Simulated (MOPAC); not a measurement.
# PM6-ORG run of C2HF2 (SMILES [CH]=C(F)F), part 2 of 2

MOPAC 23.2.5.

### 3 The singlet cation: a geometry optimisation at PM6-ORG

Input file mol.mop:

```
PM6-ORG CYCLES=300 CHARGE=1 DISP GNORM=0.05 THREADS=1 AUX(PRECISION=6)
C2HF2 optimise

C -0.098257 1 0.921316 1 -0.058759 1
C 0.141550 1 -0.368673 1 0.112621 1
F 1.039194 1 -0.890965 1 0.926001 1
F -0.469449 1 -1.370146 1 -0.495176 1
H -0.437625 1 1.866420 1 -0.336339 1
```

Started as:

```
$ mopac mol.mop
```

mol.out:

```text
MOPAC v23.2.5
PM6-ORG CALCULATION RESULTS

 *  PM6-ORG    - The PM6-ORG Hamiltonian to be used
 *
 *
 *
 *                 CHARGE ON SYSTEM = +1
 *
 *
 *
 *  THREADS=1  - MULTI-THREADING NOT USED
 *  CYCLES=    - DO A MAXIMUM OF 300 STEPS
 *  GNORM      - EXIT WHEN GRADIENT NORM DROPS BELOW 0.050
 *  AUX        - OUTPUT AUXILIARY INFORMATION
 *  DISP       - PRINT DISPERSION AND HYDROGEN BOND ENERGIES
PM6-ORG CYCLES=300 CHARGE=1 DISP GNORM=0.05 THREADS=1 AUX(PRECISION=6)
 C2HF2 optimise

   ATOM   CHEMICAL          X               Y               Z
  NUMBER   SYMBOL      (ANGSTROMS)     (ANGSTROMS)     (ANGSTROMS)

     1       C         -0.09825700  *   0.92131600  *  -0.05875900  *
     2       C          0.14155000  *  -0.36867300  *   0.11262100  *
     3       F          1.03919400  *  -0.89096500  *   0.92600100  *
     4       F         -0.46944900  *  -1.37014600  *  -0.49517600  *
     5       H         -0.43762500  *   1.86642000  *  -0.33633900  *

          CARTESIAN COORDINATES

    NO.       ATOM           X           Y           Z

     1         C         -0.0983      0.9213     -0.0588
     2         C          0.1416     -0.3687      0.1126
     3         F          1.0392     -0.8910      0.9260
     4         F         -0.4694     -1.3701     -0.4952
     5         H         -0.4376      1.8664     -0.3363

           Empirical Formula: C2 H F2  =     5 atoms

      MOLECULAR POINT GROUP   :   Cs

      RHF CALCULATION, NO. OF DOUBLY OCCUPIED LEVELS = 11

          Geometry optimization using EF

          DIAGONAL MATRIX USED AS START HESSIAN

 CYCLE:     1 TIME:   0.008 TIME LEFT:  2.00D  GRAD.:    67.345 HEAT:  213.3147
 CYCLE:     2 TIME:   0.008 TIME LEFT:  2.00D  GRAD.:    76.049 HEAT:  213.0122
 CYCLE:     3 TIME:   0.000 TIME LEFT:  2.00D  GRAD.:    41.629 HEAT:  212.0810
 CYCLE:     4 TIME:   0.008 TIME LEFT:  2.00D  GRAD.:    31.805 HEAT:  211.7207
 CYCLE:     5 TIME:   0.000 TIME LEFT:  2.00D  GRAD.:     8.450 HEAT:  211.3961
 CYCLE:     6 TIME:   0.000 TIME LEFT:  2.00D  GRAD.:     5.291 HEAT:  211.3514
 CYCLE:     7 TIME:   0.008 TIME LEFT:  2.00D  GRAD.:    15.588 HEAT:  211.3468
 CYCLE:     8 TIME:   0.000 TIME LEFT:  2.00D  GRAD.:     4.259 HEAT:  211.2896
 CYCLE:     9 TIME:   0.008 TIME LEFT:  2.00D  GRAD.:     4.549 HEAT:  211.2640
 CYCLE:    10 TIME:   0.000 TIME LEFT:  2.00D  GRAD.:     4.339 HEAT:  211.2225
 CYCLE:    11 TIME:   0.008 TIME LEFT:  2.00D  GRAD.:     2.895 HEAT:  211.1854
 CYCLE:    12 TIME:   0.000 TIME LEFT:  2.00D  GRAD.:     0.672 HEAT:  211.1763
 CYCLE:    13 TIME:   0.000 TIME LEFT:  2.00D  GRAD.:     0.554 HEAT:  211.1757
 CYCLE:    14 TIME:   0.008 TIME LEFT:  2.00D  GRAD.:     0.146 HEAT:  211.1755
 CYCLE:    15 TIME:   0.000 TIME LEFT:  2.00D  GRAD.:     0.070 HEAT:  211.1754
 CYCLE:    16 TIME:   0.000 TIME LEFT:  2.00D  GRAD.:     0.058 HEAT:  211.1754
 CYCLE:    17 TIME:   0.008 TIME LEFT:  2.00D  GRAD.:     0.034 HEAT:  211.1754

     GRADIENT =  0.03417 IS LESS THAN CUTOFF =  0.05000

 -------------------------------------------------------------------------------
 PM6-ORG CYCLES=300 CHARGE=1 DISP GNORM=0.05 THREADS=1 AUX(PRECISION=6)
 C2HF2 optimise

     GEOMETRY OPTIMISED USING EIGENVECTOR FOLLOWING (EF).
     SCF FIELD WAS ACHIEVED

                              PM6-ORG CALCULATION

          FINAL HEAT OF FORMATION =        211.17544 KCAL/MOL =     883.55805 KJ/MOL

          TOTAL ENERGY            =     -27082.83457 KCAL/MOL = ELECTRONIC ENERGY + CORE-CORE REPULSION
          ENERGY OF ATOMS         =      27296.95217 KCAL/MOL
                              SUM =        214.11761 KCAL/MOL
          DISPERSION ENERGY       =         -2.94217 KCAL/MOL
                              SUM =        211.17543 KCAL/MOL = FINAL HEAT OF FORMATION

          TOTAL ENERGY            =      -1174.42286 EV
          ELECTRONIC ENERGY       =      -2448.72401 EV
          CORE-CORE REPULSION     =       1274.30115 EV
          COSMO AREA              =         85.42 SQUARE ANGSTROMS
          COSMO VOLUME            =         67.34 CUBIC ANGSTROMS

          GRADIENT NORM           =          0.03417          =       0.01528 PER ATOM
          IONIZATION POTENTIAL    =         18.085098 EV
          HOMO LUMO ENERGIES (EV) =        -18.085 -9.900
          NO. OF FILLED LEVELS    =         11
          MOLECULAR WEIGHT        =         63.0267         POINT GROUP:  C2v

          MOLECULAR DIMENSIONS (Angstroms)

            Atom       Atom       Distance
            H     5    F     3     3.30488
            F     4    H     5     2.05155
            C     1    C     2     0.08118

          SCF CALCULATIONS        =         21

          WALL-CLOCK TIME         =      0.070 SECONDS
          COMPUTATION TIME        =      0.037 SECONDS

   ATOM   CHEMICAL          X               Y               Z
  NUMBER   SYMBOL      (ANGSTROMS)     (ANGSTROMS)     (ANGSTROMS)

     1       C         -0.09701804  *   0.88488846  *  -0.10682966  *
     2       C          0.12762365  *  -0.40532001  *   0.12299784  *
     3       F          1.04879422  *  -0.84507970  *   0.93726056  *
     4       F         -0.48334910  *  -1.36960622  *  -0.51077242  *
     5       H         -0.37515873  *   1.91712007  *  -0.18738799  *

                             CARTESIAN COORDINATES

   1    C       -0.097018044     0.884888463    -0.106829658
   2    C        0.127623647    -0.405320014     0.122997838
   3    F        1.048794223    -0.845079701     0.937260556
   4    F       -0.483349105    -1.369606217    -0.510772419
   5    H       -0.375158726     1.917120072    -0.187387993

           Empirical Formula: C2 H F2  =     5 atoms

      MOLECULAR POINT GROUP   :   C2v

                  EIGENVALUES
 -49.38998 -49.17139 -32.66072 -28.09590 -25.56708 -25.28803 -24.06009 -21.79921
 -21.44847 -21.28451 -18.08510  -9.90004  -6.71849  -6.11241  -4.35688  -4.31996
  -1.84201

              NET ATOMIC CHARGES AND DIPOLE CONTRIBUTIONS

  ATOM NO.   TYPE          CHARGE      No. of ELECS.   s-Pop       p-Pop
    1          C           0.445875        3.5541     1.21688     2.33725
    2          C           0.359300        3.6407     1.05006     2.59064
    3          F           0.002748        6.9973     1.97937     5.01788
    4          F           0.002789        6.9972     1.97936     5.01785
    5          H           0.189288        0.8107     0.81071
 DIPOLE           X         Y         Z       TOTAL
 POINT-CHG.    -1.139     5.529    -0.799     5.702
 HYBRID        -0.022    -0.282     0.127     0.310
 SUM           -1.161     5.247    -0.673     5.416

          ATOMIC ORBITAL ELECTRON POPULATIONS

     Atom    s        px        py        pz
    1  C   1.21688   0.65746   0.96426   0.71552
    2  C   1.05006   0.86037   0.87799   0.85227
    3  F   1.97937   1.54099   1.84889   1.62800
    4  F   1.97936   1.77708   1.48097   1.75980
    5  H   0.81071

 *                    *
 * JOB ENDED NORMALLY *
 *                    *

 TOTAL JOB TIME:             0.08 SECONDS

 == MOPAC DONE ==
```

It took 0.1 s on 1 thread of Arm Neoverse N1, shared host.

The path in brief:

| step | energy from the first frame kept (eV) | largest force (eV/Å) |
| --- | --- | --- |
| 0 | 0.0000 | 2.4206 |
| 1 | -0.0131 | 2.3430 |
| 2 | -0.0535 | 1.3140 |
| 3 | -0.0691 | 0.9336 |
| 4 | -0.0832 | 0.2687 |
| 5 | -0.0851 | 0.1482 |
| 6 | -0.0853 | 0.5060 |
| 7 | -0.0878 | 0.1104 |
| 8 | -0.0889 | 0.1158 |
| 9 | -0.0907 | 0.1101 |
| 10 | -0.0923 | 0.0728 |
| 11 | -0.0927 | 0.0174 |
| 12 | -0.0928 | 0.0151 |
| 13 | -0.0928 | 0.0049 |
| 14 | -0.0928 | 0.0019 |
| 15 | -0.0928 | 0.0015 |
| 16 | -0.0928 | 0.0010 |

After the run. Bond lengths: C1–C2 1.330 Å, C2–F3 1.306 Å, C2–F4 1.306 Å, C1–H5 1.072 Å. Angles: C1–C2–F3 123.6°, C1–C2–F4 123.6°, F3–C2–F4 112.6°, C2–C1–H5 172.4°.

### 4 Results

This closing draws on all 2 parts.

At PM6-ORG:

| quantity | value |
| --- | --- |
| run 1, PM6-ORG: total energy at the end | -43.55052 Eh |
| run 1, PM6-ORG: dipole moment | 1.50 D |
| run 1, PM6-ORG: HOMO energy (over α and β) | -10.68 eV |
| run 1, PM6-ORG: LUMO energy (over α and β) | -0.68 eV |
| run 1, PM6-ORG: dispersion energy | -12.40 kJ/mol |
| run 1, PM6-ORG: heat of formation | -34.3 kcal/mol |
| run 1, PM6-ORG: ⟨S²⟩ | 0.960 |
| singlet cation: total energy at the end | -43.15924 Eh |
| singlet cation: HOMO energy | -18.09 eV |
| singlet cation: LUMO energy | -9.90 eV |
| singlet cation: HOMO–LUMO gap | 8.19 eV |
| singlet cation: dispersion energy | -12.31 kJ/mol |
| singlet cation: heat of formation | 211.2 kcal/mol |
| adiabatic ionisation energy (to the singlet cation, no zero-point term) | 10.646 eV |

**Reading.** The adiabatic ionisation energy (to the singlet cation, no zero-point term) is 10.65 eV (1027 kJ/mol). ⟨S²⟩ (run 1, PM6-ORG) is 0.96 where a pure doublet has 0.75: the reference is spin-contaminated. The optimisation (run 1, PM6-ORG) took 47 steps and changed the energy by -0.145 eV. The optimisation (singlet cation) took 16 steps and changed the energy by -0.093 eV.
